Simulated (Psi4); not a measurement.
# HF (hydrogen fluoride) at OMP2/cc-pVTZ (density fitting for correlation)

Aim: the vertical singlet–triplet gap of HF (hydrogen fluoride) at OMP2/cc-pVTZ (density fitting for correlation), from 2 runs. Input form: a QCSchema input.

Program for the calculation: Psi4 1.11.

1 further run of the same task is left out (set aside as unsound or not needed).

### Step 1. The molecule

HF has 2 atoms, charge 0, and is taken as a singlet. SMILES: `F`. The shape is that of a PBE0-D4/def2-TZVP optimisation.

Bond lengths: F1–H2 0.920 Å.

### Step 2. The energy at OMP2/cc-pVTZ (density fitting for correlation)

Contents of fh.json:

```json
{
 "schema_name": "qcschema_input",
 "schema_version": 1,
 "molecule": {
  "schema_name": "qcschema_molecule",
  "schema_version": 2,
  "symbols": ["F", "H"],
  "geometry": [-0.73699319, 0.2732544, -0.37114221, 0.73699319, -0.2732544, 0.37114221],
  "molecular_charge": 0,
  "molecular_multiplicity": 1,
  "fix_symmetry": "c1"
 },
 "driver": "energy",
 "model": {
  "method": "omp2",
  "basis": "cc-pVTZ"
 },
 "keywords": {
  "reference": "rhf",
  "puream": true,
  "e_convergence": 1e-09,
  "d_convergence": 1e-08,
  "scf_type": "pk",
  "num_frozen_docc": 1
 }
}
```

The run is started by

```sh
psi4 --qcschema fh.json -n 1 --memory 1600MB
```

stdout (excerpt; [...] marks lines left out):

```text
[...]
  Running in c1 symmetry.
[...]
  Nuclear repulsion =    5.176952304055543
[...]
  Multiplicity = 1
[...]
  Nalpha       = 5
  Nbeta        = 5
[...]
    Number of basis functions: 44
[...]
   @RHF iter   1:  -100.01940372557733   -3.92274e-01   7.53702e-03 ADIIS/DIIS
[...]
   @RHF iter   9:  -100.05786464494746   -1.69109e-12   3.53140e-09 DIIS
[...]
    Orbital Energies [Eh]
    ---------------------
    Doubly Occupied:
       1A    -26.286350     2A     -1.593253     3A     -0.759172
       4A     -0.642924     5A     -0.642924
[...]
  @RHF Final Energy:  -100.05786464494746
   => Energetics <=
    Nuclear Repulsion Energy =              5.1769523040555434
    One-Electron Energy =                -150.6203875982839691
    Two-Electron Energy =                  45.3855706492809716
    Total Energy =                       -100.0578646449474718
[...]
 Multipole Moments:
 ------------------------------------------------------------------------------------
     Multipole            Electronic (a.u.)      Nuclear  (a.u.)        Total (a.u.)
 ------------------------------------------------------------------------------------
 L = 1.  Multiply by 2.5417464519 to convert [e a0] to [Debye]
 Dipole X            :          0.0000000           -0.0000000            0.0000000
 Dipole Y            :          0.0000000            0.0000000            0.0000000
 Dipole Z            :         -0.0967714            0.8627082            0.7659368
 Magnitude           :                                                    0.7659368
[...]
	Warning: cc_lambda option is changed to TRUE
	For this residual convergence, default PCG convergence is:     1.00e-07
[...]
	DF-MP2 Total Energy (a.u.)         :  -100.32969269911227
[...]
	DF-MP2 Total Energy (a.u.)         :  -100.33150105070875
[...]
	DF-OMP2 Total Energy (a.u.)        :  -100.33150105070870
[...]
```

The result, in JSON:

```text
{
 "driver": "energy",
 "model": {
  "method": "omp2",
  "basis": "cc-pVTZ"
 },
 "success": true,
 "return_result": -100.3315010507087,
 "properties": {
  "calcinfo_nbasis": 44,
  "calcinfo_nmo": 44,
  "calcinfo_nalpha": 5,
  "calcinfo_nbeta": 5,
  "calcinfo_natom": 2,
  "nuclear_repulsion_energy": 5.176952304055543,
  "return_energy": -100.3315010507087,
  "scf_one_electron_energy": -150.62038759828397,
  "scf_two_electron_energy": 45.38557064928097,
  "scf_dipole_moment": [9.862933988594344e-16, 1.2181791551312954e-15, 0.7659367842858091],
  "scf_total_energy": -100.05786464494746,
  "scf_iterations": 9,
  "mp2_singles_energy": 0.0,
  "mp2_doubles_energy": -0.2718280541648136,
  "mp2_correlation_energy": -0.27182805416481415,
  "mp2_total_energy": -100.32969269911227
 }
}
```

It took 3.6 s on 1 thread of Intel Xeon 6975P-C (Granite Rapids), shared host; peak memory 0.22 GiB.

### Step 3. The triplet at the same level

Contents of fh.json:

```json
{
  "schema_name": "qcschema_input",
  "schema_version": 1,
  "molecule": {
    "schema_name": "qcschema_molecule",
    "schema_version": 2,
    "symbols": ["F", "H"],
    "geometry": [-0.73699319, 0.2732544, -0.37114221, 0.73699319, -0.2732544, 0.37114221],
    "molecular_charge": 0,
    "molecular_multiplicity": 3,
    "fix_symmetry": "c1",
    "fix_com": true,
    "fix_orientation": true
  },
  "driver": "energy",
  "model": {
    "method": "omp2",
    "basis": "cc-pVTZ"
  },
  "keywords": {
    "reference": "uhf",
    "puream": true,
    "e_convergence": 1e-09,
    "d_convergence": 1e-08,
    "scf_type": "pk",
    "num_frozen_docc": 1,
    "maxiter": 100
  }
}
```

The run is started by

```sh
psi4 --qcschema fh.json -n 1 --memory 1600MB
```

stdout (excerpt; [...] marks lines left out):

```text
[...]
  Running in c1 symmetry.
[...]
  Nuclear repulsion =    5.176952304055543
[...]
  Multiplicity = 3
[...]
  Nalpha       = 6
  Nbeta        = 4
[...]
    Number of basis functions: 44
[...]
   @UHF iter   1:   -99.69972911535207   -7.25997e-02   6.81167e-03 DIIS/ADIIS
[...]
   @UHF iter  11:   -99.73293958176518   -7.53175e-13   2.92838e-09 DIIS
[...]
   @S^2 Observed:                2.004143142E+00
[...]
  @UHF Final Energy:   -99.73293958176518
   => Energetics <=
    Nuclear Repulsion Energy =              5.1769523040555434
    One-Electron Energy =                -148.1017575613341251
    Two-Electron Energy =                  43.1918656755133981
    Total Energy =                        -99.7329395817651942
  UHF NO Occupations:
  HONO-2 :    4  A 1.9985007
  HONO-1 :    5  A 1.0000000
[...]
 Multipole Moments:
 ------------------------------------------------------------------------------------
     Multipole            Electronic (a.u.)      Nuclear  (a.u.)        Total (a.u.)
 ------------------------------------------------------------------------------------
 L = 1.  Multiply by 2.5417464519 to convert [e a0] to [Debye]
 Dipole X            :          5.1094272           -5.8959455           -0.7865183
 Dipole Y            :         -1.8944184            2.1860352            0.2916168
 Dipole Z            :          2.5730551           -2.9691377           -0.3960826
 Magnitude           :                                                    0.9276491
[...]
	Warning: cc_lambda option is changed to TRUE
	For this residual convergence, default PCG convergence is:     1.00e-07
[...]
	DF-SCS-MP2 Total Energy (a.u.)     :   -99.94032790217003
	DF-SOS-MP2 Total Energy (a.u.)     :   -99.93861753745195
[...]
	DF-SCS-OMP2 Total Energy (a.u.)    :   -99.94146938686984
	DF-SOS-OMP2 Total Energy (a.u.)    :   -99.92366284974386
	DF-SCS(N)-OMP2 Total Energy (a.u.) :   -99.82563831740097
[...]
	DF-OMP2 Total Energy (a.u.)        :   -99.94507528639168
[...]
```

The result, in JSON:

```text
{
 "driver": "energy",
 "model": {
  "method": "omp2",
  "basis": "cc-pVTZ"
 },
 "success": true,
 "return_result": -99.94507528639168,
 "properties": {
  "calcinfo_nbasis": 44,
  "calcinfo_nmo": 44,
  "calcinfo_nalpha": 6,
  "calcinfo_nbeta": 4,
  "calcinfo_natom": 2,
  "nuclear_repulsion_energy": 5.176952304055543,
  "return_energy": -99.94507528639168,
  "scf_one_electron_energy": -148.10175756133413,
  "scf_two_electron_energy": 43.1918656755134,
  "scf_dipole_moment": [-0.7865183147232155, 0.2916167925224644, -0.3960825547544746],
  "scf_total_energy": -99.73293958176518,
  "scf_iterations": 11,
  "mp2_same_spin_correlation_energy": -0.05259523777429741,
  "mp2_opposite_spin_correlation_energy": -0.15821381206674445,
  "mp2_singles_energy": 0.0,
  "mp2_doubles_energy": -0.21080904984104187,
  "mp2_correlation_energy": -0.2108090498410462,
  "mp2_total_energy": -99.94374863160623
 }
}
```

Wall time 8.1 s (1 thread of Intel Xeon 6975P-C (Granite Rapids), shared host); peak memory 0.22 GiB.

### Step 4. Outcome

At OMP2/cc-pVTZ (density fitting for correlation), 1 core orbital frozen:

| quantity | value |
| --- | --- |
| singlet: total energy | -100.33150 Eh |
| singlet: HOMO energy (Hartree–Fock orbitals) | -17.49 eV |
| singlet: LUMO energy (Hartree–Fock orbitals) | 3.88 eV |
| singlet: HOMO–LUMO gap (Hartree–Fock orbitals) | 21.37 eV |
| singlet: correlation energy (1 core orbital frozen) | -273.6 mEh |
| triplet: total energy | -99.94508 Eh |
| triplet: HOMO energy (Hartree–Fock orbitals) (highest over α and β) | -5.68 eV |
| triplet: LUMO energy (Hartree–Fock orbitals) (lowest over α and β) | -2.14 eV |
| triplet: correlation energy (1 core orbital frozen) | -212.1 mEh |
| triplet: ⟨S²⟩ of the reference determinant | 2.004 |
| vertical energy of the triplet above the singlet | 10.515 eV |

What this shows: At this shape the triplet lies 10.52 eV (1015 kJ/mol) above the singlet.
